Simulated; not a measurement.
A nudged elastic band was laid between two geometries of CH4 + CH6Si (13 atoms, charge 0, multiplicity 1).

Level of theory: RKS B3LYP-D4/def2-mTZVP.

| Property | Result |
| --- | --- |
| movable images | 5 |
| climbing image | yes |
| spring | 5.0 eV/Å² |
| optimiser | quadratic models (default) |
| start path | through a guess of the saddle point |
| force threshold | 0.03 eV/Å |
| iteration limit | 60 |
| end points | relaxed |

First end point:

```xyz
13
Properties=species:S:1:pos:R:3
Si -0.710 -1.522 -0.246
H 0.407 -1.546 -1.223
H -1.337 -2.868 -0.229
H -1.722 -0.546 -0.721
C -0.087 -1.061 1.470
H 1.465 1.377 -0.710
C 0.664 2.088 -0.908
H -0.904 -1.038 2.193
H 0.652 -1.782 1.828
H 0.384 -0.077 1.468
H 0.059 2.216 -0.011
H 1.093 3.047 -1.195
H 0.037 1.712 -1.716
```

Last end point:

```xyz
13
Properties=species:S:1:pos:R:3
Si -0.978 -0.200 -0.126
H 2.275 -1.301 -1.258
H -0.752 -1.254 -1.152
H -2.448 -0.078 0.066
C -0.171 -0.717 1.495
H 2.789 -0.772 -1.170
C -0.287 1.440 -0.745
H -0.571 -1.668 1.854
H 0.908 -0.835 1.380
H -0.341 0.027 2.277
H -0.455 2.239 -0.019
H 0.788 1.375 -0.921
H -0.758 1.744 -1.682
```

Task: Which bonds break or form, and what moves?

Result: Bonds broken: Si1–H2, H6–C7. Bonds formed: Si1–C7, H2–H6. CH4 + CH6Si becomes C2H8Si + H2.

Task: What energy profile does the band end with?

Result: The forces met the threshold. The highest image is number 3 of 0 to 6, 354.6 kJ/mol above the first end and 320.1 kJ/mol above the last; the last end lies 34.5 kJ/mol above the first. Neighbouring images differ by up to 3.0 eV, so the band resolves the path poorly. A vibrational analysis at the climbing image gives one clearly imaginary mode, 1710i cm⁻¹: a first-order saddle point. The orbitals stay closed-shell, which can raise the energy where a bond breaks towards radicals; this wasn't checked here.

```json
{"image": "0", "path coordinate (Å)": "0.00", "energy (kJ/mol)": "0.0", "Si1–H2 (Å)": "1.48", "H6–C7 (Å)": "1.09", "Si1–C7 (Å)": "3.92"}
{"image": "1", "path coordinate (Å)": "1.46", "energy (kJ/mol)": "2.2", "Si1–H2 (Å)": "1.48", "H6–C7 (Å)": "1.09", "Si1–C7 (Å)": "3.78"}
{"image": "2", "path coordinate (Å)": "2.92", "energy (kJ/mol)": "63.2", "Si1–H2 (Å)": "1.49", "H6–C7 (Å)": "1.08", "Si1–C7 (Å)": "3.06"}
{"image": "3", "path coordinate (Å)": "4.38", "energy (kJ/mol)": "354.6", "Si1–H2 (Å)": "1.77", "H6–C7 (Å)": "1.36", "Si1–C7 (Å)": "2.21"}
{"image": "4", "path coordinate (Å)": "5.62", "energy (kJ/mol)": "84.3", "Si1–H2 (Å)": "2.57", "H6–C7 (Å)": "2.24", "Si1–C7 (Å)": "1.92"}
{"image": "5", "path coordinate (Å)": "6.87", "energy (kJ/mol)": "39.7", "Si1–H2 (Å)": "3.37", "H6–C7 (Å)": "3.05", "Si1–C7 (Å)": "1.89"}
{"image": "6", "path coordinate (Å)": "8.11", "energy (kJ/mol)": "34.5", "Si1–H2 (Å)": "3.62", "H6–C7 (Å)": "3.81", "Si1–C7 (Å)": "1.88"}
```

Task: What is the geometry of the highest image?

Result: 
```xyz
13
Properties=species:S:1:pos:R:3
Si -0.401 -0.543 -0.203
H 1.339 -0.721 -0.494
H -0.603 -1.567 -1.253
H -1.761 0.115 -0.106
C -0.075 -1.005 1.590
H 0.914 0.289 -0.796
C 0.181 1.407 -1.067
H -1.017 -1.242 2.091
H 0.613 -1.845 1.684
H 0.368 -0.157 2.120
H -0.123 2.043 -0.237
H 1.126 1.796 -1.466
H -0.561 1.431 -1.863
```

The band took 25 iterations and of the order of 6 core-minutes.

Time of the run: 3.4 min on 2 threads of Intel(R) Xeon(R) 6975P-C (Granite Rapids), on a shared host, peak memory 0.21 GiB.
